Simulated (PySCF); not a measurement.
# singlet [N2H3]+: levels of theory compared

Aim: a comparison of 6 runs (PBE0/STO-3G, BCCD(T)/STO-3G, CCSDT/STO-3G, QCISD(T)/STO-3G, CISD/STO-3G, CCSD(T)/STO-3G) of singlet [N2H3]+. The job is set up through a Python script.

The results are computed with PySCF 2.14.0.

7 further runs of the same task are left out: 7 set aside as unsound or not needed.

## 1. The system as given

The species is [N2H3]+ (5 atoms), meant as a singlet with charge +1. As SMILES of the parent species, `[NH]N`. The coordinates come from a PBE0-D4/def2-TZVP relaxation. This is one conformer, not always the lowest. That shape belongs to the parent species and isn't relaxed for this state.

Bond lengths: N1–N2 1.338 Å, N1–H3 1.021 Å, N2–H4 1.008 Å, N2–H5 1.012 Å. Angles: N1–N2–H4 113.9°, N1–N2–H5 120.9°, N2–N1–H3 106.1°, H4–N2–H5 114.6°.

## 2. A single-point energy at PBE0/STO-3G (run 1)

The input, calc.py:

```python
from pyscf import gto, dft

molecule = gto.Mole()
molecule.atom = '''
N   -0.187600  -0.818050   0.454040
N   -0.128660   0.235610  -0.368450
H    0.759840  -0.951450   0.811270
H   -1.030950   0.592300  -0.640030
H    0.587360   0.941580  -0.256830
'''
molecule.max_memory = 1860
molecule.basis = 'sto-3g'
molecule.verbose = 3
molecule.charge = 1
molecule.build()

ks = dft.RKS(molecule)
ks.xc = 'pbe0'
ks.grids.level = 5
ks.conv_tol = 1e-10
ks.kernel()
if not ks.converged:
    ks = ks.newton().run(ks.mo_coeff, ks.mo_occ)

energy = ks.e_tot
print('E = %.10f Eh' % energy)
```

On the command line:

```bash
$ OMP_NUM_THREADS=1 python calc.py
```

The program printed:

```text
converged SCF energy = -109.39358647139
E = -109.3935864714 Eh
```

Wall time 2.1 s (1 thread of Arm Neoverse V1, shared host); peak memory 0.17 GiB.

## 3. A single-point energy at BCCD(T)/STO-3G (run 2)

The input, run.py:

```python
from pyscf import gto, cc
from pyscf.cc.bccd import bccd_kernel_

molecule = gto.M(
    atom='''
N     -0.187600    -0.818050     0.454040
N     -0.128660     0.235610    -0.368450
H      0.759840    -0.951450     0.811270
H     -1.030950     0.592300    -0.640030
H      0.587360     0.941580    -0.256830
''',
    charge=1,
    basis='sto-3g',
    verbose=3,
    max_memory=1860,
)

hf = molecule.RHF()
hf.conv_tol = 1e-10
hf.kernel()
if not hf.converged:
    hf = hf.newton().run(hf.mo_coeff, hf.mo_occ)

mycc = cc.CCSD(hf, frozen=2).run()
mycc = bccd_kernel_(mycc, diis=True)
e_t = mycc.ccsd_t()
etot = mycc.e_tot + e_t
print('E = %.10f Eh' % etot)
```

On the command line:

```bash
$ OMP_NUM_THREADS=1 python run.py
```

The program printed:

```text
converged SCF energy = -108.898409186711
E(CCSD) = -109.0646233546528  E_corr = -0.166214167941639
BCCD loop starts.

[... 23 lines left out ...]
CCSD converged
[... 26 lines left out ...]
CCSD converged
[... 23 lines left out ...]
CCSD converged
[... 3 lines left out ...]
******** <class 'pyscf.cc.ccsd.CCSD'> ********
CC2 = 0
CCSD nocc = 6, nmo = 11
frozen orbitals 2
max_cycle = 50
direct = 0
conv_tol = 1e-07
conv_tol_normt = 1e-05
diis_space = 6
diis_start_cycle = 0
diis_start_energy_diff = 1e+09
Init E_corr(CCSD) = -0.173851684396733
cycle = 1  E_corr(CCSD) = -0.173851312467712  dE = 3.71929021e-07  norm(t1,t2) = 3.08518e-05
cycle = 2  E_corr(CCSD) = -0.173852037605305  dE = -7.25137593e-07  norm(t1,t2) = 6.79532e-06
cycle = 3  E_corr(CCSD) = -0.173851725127023  dE = 3.12478282e-07  norm(t1,t2) = 2.12638e-06
cycle = 4  E_corr(CCSD) = -0.17385175429707  dE = -2.91700473e-08  norm(t1,t2) = 9.73053e-07
CCSD converged
E(CCSD) = -109.0645606392422  E_corr = -0.1738517542970704
BCC iter:    3  E:    -109.064560639242  dE:   -4.290e-07  |t1|:    2.241e-06
CCSD(T) correction = -0.00365062617142752
E = -109.0682112654 Eh
```

It took 1.2 s on 1 thread of Arm Neoverse V1, shared host; peak memory 0.12 GiB.

## 4. The energy at CCSDT/STO-3G (run 3)

The input, job.py:

```python
from pyscf import gto, scf, cc

mol = gto.Mole()
mol.atom = [
    ('N', (-0.187600, -0.818050, 0.454040)),
    ('N', (-0.128660, 0.235610, -0.368450)),
    ('H', (0.759840, -0.951450, 0.811270)),
    ('H', (-1.030950, 0.592300, -0.640030)),
    ('H', (0.587360, 0.941580, -0.256830)),
]
mol.basis = 'sto-3g'
mol.max_memory = 1860
mol.charge = 1
mol.verbose = 3
mol.build()

calc0 = scf.RHF(mol)
calc0.conv_tol = 1e-10
calc0.kernel()
if not calc0.converged:
    calc0 = calc0.newton().run(calc0.mo_coeff, calc0.mo_occ)

mycc = cc.CCSDT(calc0, frozen=2)
mycc.kernel()
etot = mycc.e_tot
print(f'total energy: {etot:.8f} hartree')
```

On the command line:

```bash
$ OMP_NUM_THREADS=1 python job.py
```

The program printed:

```text
converged SCF energy = -108.898409186711
_make_eris_incore_RCCSDT

WARN: A large `blksize` is being used, which may cause large memory consumption
      for storing contraction intermediates. If memory is sufficient, consider using
      `pyscf.cc.rccsdt_highm.RCCSDT` instead.

WARN: A large `blksize_oovv` is being used, which may cause large memory consumption
      for storing contraction intermediates. If memory is sufficient, consider using
      `pyscf.cc.rccsdt_highm.RCCSDT` instead.

WARN: A large `blksize_oooo` is being used, which may cause large memory consumption
      for storing contraction intermediates. If memory is sufficient, consider using
      `pyscf.cc.rccsdt_highm.RCCSDT` instead.

RCCSDT converged
E(RCCSDT) = -109.0695210497421   E_corr = -0.1711118630309153
E_corr(same-spin) = -0.0178026703641564
E_corr(oppo-spin) = -0.153309192666759
total energy: -109.06952105 hartree
```

Wall time 0.97 s (1 thread of Arm Neoverse V1, shared host); peak memory 0.1 GiB.

Runs 4 to 5 aren't shown in full; the table further down has their settings and results.

## 5. The energy at CCSD(T)/STO-3G (run 6)

The input, geometry.xyz:

```xyz
5
H3N2
N     -0.187600    -0.818050     0.454040
N     -0.128660     0.235610    -0.368450
H      0.759840    -0.951450     0.811270
H     -1.030950     0.592300    -0.640030
H      0.587360     0.941580    -0.256830
```

The input, job.py:

```python
from pyscf import gto, scf, cc

mol = gto.M(
    atom='geometry.xyz',
    charge=1,
    verbose=4,
    max_memory=1860,
    spin=0,
    basis='sto-3g',
)

mf = scf.RHF(mol)
mf.conv_tol = 1e-10
mf.kernel()
if not mf.converged:
    mf = mf.newton().run(mf.mo_coeff, mf.mo_occ)

mycc = cc.CCSD(mf, frozen=2)
mycc.kernel()
e_t = mycc.ccsd_t()
e_final = mycc.e_tot + e_t
print('E(%s) = %.9f' % ('CCSD(T)', e_final))
```

On the command line:

```bash
$ OMP_NUM_THREADS=1 python job.py
```

The program printed:

```text
PySCF version 2.14.0

[INPUT] num. atoms = 5
[INPUT] num. electrons = 16
[INPUT] charge = 1
[INPUT] spin (= nelec alpha-beta = 2S) = 0
[INPUT] symmetry False subgroup None
[INPUT] Mole.unit = angstrom
[INPUT] Symbol           X                Y                Z      unit          X                Y                Z       unit  Magmom
[INPUT]  1 N     -0.187600000000  -0.818050000000   0.454040000000 AA   -0.354512620968  -1.545890456200   0.858011249598 Bohr   0.0
[INPUT]  2 N     -0.128660000000   0.235610000000  -0.368450000000 AA   -0.243132163187   0.445238372209  -0.696269590596 Bohr   0.0
[INPUT]  3 H      0.759840000000  -0.951450000000   0.811270000000 AA    1.435889498490  -1.797979921217   1.533078113076 Bohr   0.0
[INPUT]  4 H     -1.030950000000   0.592300000000  -0.640030000000 AA   -1.948213148120   1.119284783580  -1.209481411505 Bohr   0.0
[INPUT]  5 H      0.587360000000   0.941580000000  -0.256830000000 AA    1.109949536525   1.779328324368  -0.485338360572 Bohr   0.0

[... 48 lines left out ...]
converged SCF energy = -108.898409186711
[... 12 lines left out ...]
Init t2, MP2 energy = -109.03332687499  E_corr(MP2) -0.13491768827868
[... 14 lines left out ...]
CCSD converged
[... 2 lines left out ...]
E(CCSD(T)) = -109.069063641
```

Wall time 0.78 s (1 thread of Arm Neoverse V1, shared host); peak memory 0.1 GiB.

## 6. All runs side by side

| run | level | integration grid | frozen core orbitals | energy (Eh) | HOMO energy (eV) | LUMO energy (eV) | HOMO–LUMO gap (eV) | wall time |
| --- | --- | --- | --- | --- | --- | --- | --- | --- |
| 1 | PBE0/STO-3G | 5 | – | -109.393586 | -16.59 | -10.55 | 6.04 | 2.1 s |
| 2 | BCCD(T)/STO-3G | – | 2 | -109.068211 | – | – | – | 1.2 s |
| 3 | CCSDT/STO-3G | – | 2 | -109.069521 | -21.54 | -5.21 | 16.34 | 0.97 s |
| 4 | QCISD(T)/STO-3G | – | 2 | -109.068767 | -21.54 | -5.21 | 16.34 | 0.76 s |
| 5 | CISD/STO-3G | – | 2 | -109.053848 | -21.54 | -5.21 | 16.34 | 0.81 s |
| 6 | CCSD(T)/STO-3G | – | 2 | -109.069064 | -21.54 | -5.21 | 16.34 | 0.78 s |

## 7. Results

| quantity | value |
| --- | --- |
| run 6: total energy | -109.06906 Eh |
| run 6: HOMO energy (Hartree–Fock orbitals) | -21.54 eV |
| run 6: LUMO energy (Hartree–Fock orbitals) | -5.21 eV |
| run 6: HOMO–LUMO gap (Hartree–Fock orbitals) | 16.34 eV |
| run 6: correlation energy (2 core orbitals frozen) | -170.7 mEh |
| run 6: (T) correction | -4.44 mEh |
| run 6: T1 diagnostic | 0.033 |

In words: In runs 1, 2, 3, 4, 5, 6 the basis is minimal, so the values are rough. All runs together took 6.6 s, the longest 2.1 s.
